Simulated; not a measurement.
CsCl-type TlBr, treated with PBE (PAW).

A relaxed, unreconstructed slab of the (110) face has 12 atoms, two equal faces of 23.195 Å² each and an energy of -85373.7495 eV. A bulk cell of 4 atoms with the same orientation and in-plane k mesh has -28458.0171 eV. Energies are extrapolated to zero smearing.

Settings: plane-wave cutoff 500 eV, 8×6×1 k mesh (along the axes of the cell as run), gaussian smearing 0.02 eV, scalar-relativistic PAW data made under PBE.

Worked out: γ = (E_slab − N E_bulk per atom)/2A = [-85373.7495 − 12 × (-28458.0171/4)]/(2 × 23.195) = 0.0065 eV/Å². With 16.022 J/m² per eV/Å² this is 0.10 J/m², or 0.15 eV per surface cell and face.
